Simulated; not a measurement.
in.yaml

```yaml
crystal:
  periodic: [false, false, false]
  atoms:
    - {symbol: Mg, position_ang: [0.000000, 0.000000, 0.437459]}
    - {symbol: Mg, position_ang: [0.000000, 0.000000, -2.610772]}
    - {symbol: H, position_ang: [0.000000, 0.000000, 2.173313]}
basis:
  gaussian: {orbitals: cc-pVDZ}
magnetization: {spin_polarized: true, initial_magnetization: 1}
correlation: {method: mp2, electrons: outside_noble_gas}
```

```sh
$ dft run in.yaml --threads 1 --pin off --events-out ev --progress --plain --max-ram 2393MiB
```

Log:

```
370 factors; integrals over basis functions are off by at most 1.1e-3 eV
mean field evaluation 1: about -10877.1935 eV, gradient 5.1e0 eV
mean field evaluation 2: about -10877.2296 eV, gradient 5.2e0 eV
mean field evaluation 4: about -10878.0351 eV, gradient 1.2e0 eV
mean field evaluation 8: about -10878.1528 eV, gradient 2.6e-2 eV
mean field evaluation 16: about -10877.1332 eV, gradient 3.7e0 eV
mean field evaluation 32: about -10877.2829 eV, gradient 3.1e0 eV
mean field -10878.15286848 eV, -399.7647444399 hartree, gradient 2.6e-6 eV, S^2 0.790661; 6 other end points of the search recorded, 0 dependent functions left out
10 core orbitals not correlated: weight in the atoms' cores, before any rotation towards them, 1.000 or more for the frozen orbitals, at most 0.000 for the correlated occupied ones
reference -10878.15286848 eV, -399.7647444399 hartree; 3, 2 occupied and 28, 29 virtual orbitals, 370 factors
second order -1.34075671 eV of doubles, -0.00000000 eV of singles
Total energy: -10879.49362519 eV, -399.8140163401 hartree
```

Ran on 1 thread of Arm Neoverse V1, shared host: 0.48 s wall, 0.05 GiB peak host memory.
